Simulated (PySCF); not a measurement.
## Gas-phase thermal properties of HNCO

Computed with PySCF and rigid-rotor harmonic-oscillator thermochemistry at 1 bar. Table values come from the NASA 1993 polynomials. 6-31G* has spherical d functions here. All species are closed-shell singlets. B3LYP is the form with VWN-RPA correlation. The harmonic model lacks anharmonicity and excited electronic states, which grow with temperature; levels with a mode under 35 cm⁻¹ are left out. The table's entry may be an old estimate for HNCO (not checked at source).

| level | point group | σ | ZPE (kJ/mol) | S°298 (J/mol/K) | Cp298 (J/mol/K) | S°1000 (J/mol/K) | H1000 − H298 (kJ/mol) |
|---|---|---|---|---|---|---|---|
| table | - | - | - | 238.2 | 45.0 | 306.6 | 41.2 |
| B3LYP/6-31G* | Cs | 1 | 56.0 | 238.8 | 45.3 | 307.2 | 41.2 |
| HF/6-31G* | Cs | 1 | 60.0 | 237.4 | 43.7 | 304.0 | 40.2 |
| PBE/def2-SVP | Cs | 1 | 54.6 | 239.6 | 46.5 | 308.9 | 41.7 |
| PBE0/def2-TZVP | Cs | 1 | 56.5 | 238.3 | 45.0 | 306.4 | 41.0 |
σ: rotational symmetry number. Electronic degeneracy used: 1. Frequencies are unscaled.
